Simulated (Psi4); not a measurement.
# CH3BF (SMILES C[B]F): UB3LYP/cc-pVTZ (sweep point 5)

Aim: the vertical doublet–quartet gap of CH3BF at UB3LYP/cc-pVTZ (sweep point 5), from 2 runs. 

The results are computed with Psi4 1.11.

4 further runs of the same task are left out: 4 set aside as unsound or not needed.

### 1 The molecule

The species is CH3BF (6 atoms), meant as a doublet with charge 0. As SMILES, `C[B]F`. The coordinates come from a PBE0-D4/def2-TZVP relaxation.

Bond lengths: C1–B2 1.554 Å, B2–F3 1.311 Å, C1–H4 1.094 Å, C1–H5 1.095 Å, C1–H6 1.094 Å. Angles: C1–B2–F3 123.9°, B2–C1–H4 109.5°, B2–C1–H5 112.9°, B2–C1–H6 109.7°, H4–C1–H5 109.3°, H4–C1–H6 105.8°, H5–C1–H6 109.3°.

### 2 A single-point energy at UB3LYP/cc-pVTZ (sweep point 5)

File ch3bf.py:

```python
import psi4

psi4.set_memory(1600000000)
psi4.set_num_threads(1)
psi4.core.set_output_file('output.dat', False)

geom = psi4.geometry("""
0 2
C     -0.303700     0.310500    -0.173700
B      0.287400    -1.067600     0.235500
F      1.486600    -1.228900     0.739300
H     -1.223500     0.495700     0.389500
H      0.393200     1.138600    -0.009600
H     -0.597900     0.287900    -1.227200
units angstrom
symmetry c1
""")

options = {'basis': 'cc-pVTZ', 'reference': 'uks', 'puream': True, 'scf_type': 'pk', 'dft_radial_points': 75, 'dft_spherical_points': 302, 'maxiter': 150}
psi4.set_options(options)

energy_value = psi4.energy("b3lyp", molecule=geom)
print(f'total energy {energy_value:.8f} hartree = {energy_value * 27.211386:.5f} eV')
```

Run with:

```
$ python ch3bf.py
```

output.dat:

```text
[...]
  Running in c1 symmetry.
[...]
  Nuclear repulsion =   57.584933907497522
[...]
  Multiplicity = 2
[...]
  Nalpha       = 12
  Nbeta        = 11
[...]
    Number of basis functions: 132
[...]
   @UKS iter   1:  -164.36825038460319   -3.31078e-01   6.10118e-03 DIIS/ADIIS
[...]
   @UKS iter   8:  -164.65860725987744   -5.41576e-08   6.00443e-07 DIIS
[...]
   @S^2 Observed:                7.514498815E-01
[...]
    Orbital Energies [Eh]
    ---------------------
    Alpha Occupied:
       1A    -24.710619     2A    -10.169397     3A     -6.819808
       4A     -1.235782     5A     -0.723484     6A     -0.565993
       7A     -0.486829     8A     -0.478810     9A     -0.428740
      10A     -0.415630    11A     -0.394476    12A     -0.198912
    Alpha Virtual:
      13A     -0.030789    14A      0.045443    15A      0.089755
      16A      0.094686    17A      0.106662    18A      0.159303
      19A      0.206991    20A      0.211861    21A      0.250864
      22A      0.252566    23A      0.277010    24A      0.350595
      25A      0.396683    26A      0.412339    27A      0.441037
[...]
  @UKS Final Energy:  -164.65860725987744
   => Energetics <=
    Nuclear Repulsion Energy =             57.5849339074975219
    One-Electron Energy =                -339.2622734345453068
    Two-Electron Energy =                 134.0539172686220866
    DFT Exchange-Correlation Energy =     -17.0351850014517687
    Empirical Dispersion Energy =           0.0000000000000000
    VV10 Nonlocal Energy =                  0.0000000000000000
    Total Energy =                       -164.6586072598774422
[...]
 Multipole Moments:
 ------------------------------------------------------------------------------------
     Multipole            Electronic (a.u.)      Nuclear  (a.u.)        Total (a.u.)
 ------------------------------------------------------------------------------------
 L = 1.  Multiply by 2.5417464519 to convert [e a0] to [Debye]
 Dipole X            :          3.3012024           -3.5504683           -0.2492660
 Dipole Y            :         -4.1225176            4.5778217            0.4553040
 Dipole Z            :          1.8387608           -1.9948182           -0.1560574
 Magnitude           :                                                    0.5420232
[...]
```

On the terminal:

```text
total energy -164.65860726 hartree = -4480.58892 eV
```

Run time: 11 s. Hardware: 1 thread of AMD EPYC 9R45 (Zen 5), shared host; peak memory 0.93 GiB.

### 3 The quartet, same level

File job.py:

```python
import psi4

psi4.set_memory(1600000000)
psi4.set_num_threads(1)
psi4.core.set_output_file('run.log', False)

m = psi4.geometry("""
0 4
C     -0.303700     0.310500    -0.173700
B      0.287400    -1.067600     0.235500
F      1.486600    -1.228900     0.739300
H     -1.223500     0.495700     0.389500
H      0.393200     1.138600    -0.009600
H     -0.597900     0.287900    -1.227200
units angstrom
symmetry c1
""")

options = {'basis': 'cc-pVTZ', 'reference': 'uks', 'puream': True, 'scf_type': 'pk', 'dft_radial_points': 75, 'dft_spherical_points': 302, 'maxiter': 150}
psi4.set_options(options)

e_tot = psi4.energy("b3lyp")
print(f'total energy {e_tot:.8f} hartree = {e_tot * 27.211386:.5f} eV')
```

Run with:

```
$ python job.py
```

run.log:

```text
[...]
  Running in c1 symmetry.
[...]
  Nuclear repulsion =   57.584933907497522
[...]
  Multiplicity = 4
[...]
  Nalpha       = 13
  Nbeta        = 10
[...]
    Number of basis functions: 132
[...]
   @UKS iter   1:  -164.03895508601153   -1.78280e-03   6.00300e-03 ADIIS/DIIS
[...]
   @UKS iter  11:  -164.38288570157306   -1.39654e-07   3.75215e-07 DIIS
[...]
   @S^2 Observed:                3.754679608E+00
[...]
    Orbital Energies [Eh]
    ---------------------
    Alpha Occupied:
       1A    -24.717765     2A    -10.263978     3A     -6.786169
       4A     -1.240737     5A     -0.797420     6A     -0.575243
       7A     -0.508553     8A     -0.495483     9A     -0.487919
      10A     -0.466200    11A     -0.458179    12A     -0.192336
      13A     -0.112032
    Alpha Virtual:
      14A      0.023005    15A      0.066265    16A      0.071458
      17A      0.104779    18A      0.162994    19A      0.185435
      20A      0.196682    21A      0.230381    22A      0.239960
      23A      0.256924    24A      0.334380    25A      0.369356
[...]
  @UKS Final Energy:  -164.38288570157306
   => Energetics <=
    Nuclear Repulsion Energy =             57.5849339074975219
    One-Electron Energy =                -338.5593537557092532
    Two-Electron Energy =                 133.6070943455278837
    DFT Exchange-Correlation Energy =     -17.0155601988892364
    Empirical Dispersion Energy =           0.0000000000000000
    VV10 Nonlocal Energy =                  0.0000000000000000
    Total Energy =                       -164.3828857015730591
[...]
 Multipole Moments:
 ------------------------------------------------------------------------------------
     Multipole            Electronic (a.u.)      Nuclear  (a.u.)        Total (a.u.)
 ------------------------------------------------------------------------------------
 L = 1.  Multiply by 2.5417464519 to convert [e a0] to [Debye]
 Dipole X            :          3.0678547           -3.5504683           -0.4826136
 Dipole Y            :         -3.3070484            4.5778217            1.2707732
 Dipole Z            :          1.6452973           -1.9948182           -0.3495209
 Magnitude           :                                                    1.4035474
[...]
```

The script printed:

```text
total energy -164.38288570 hartree = -4473.08615 eV
```

Run time: 13 s. Hardware: 1 thread of AMD EPYC 9R45 (Zen 5), shared host; peak memory 0.93 GiB.

### 4 Results

Level: UB3LYP/cc-pVTZ (sweep point 5).

| quantity | value |
| --- | --- |
| doublet: total energy | -164.65861 Eh |
| doublet: dipole moment | 1.38 D |
| doublet: HOMO energy (highest over α and β) | -5.41 eV |
| doublet: LUMO energy (lowest over α and β) | -1.56 eV |
| doublet: ⟨S²⟩ | 0.751 |
| quartet: total energy | -164.38289 Eh |
| quartet: dipole moment | 3.57 D |
| quartet: HOMO energy (highest over α and β) | -3.05 eV |
| quartet: ⟨S²⟩ | 3.755 |
| vertical energy of the quartet above the doublet | 7.503 eV |

**Reading.** At this shape the quartet lies 7.50 eV (724 kJ/mol) above the doublet.
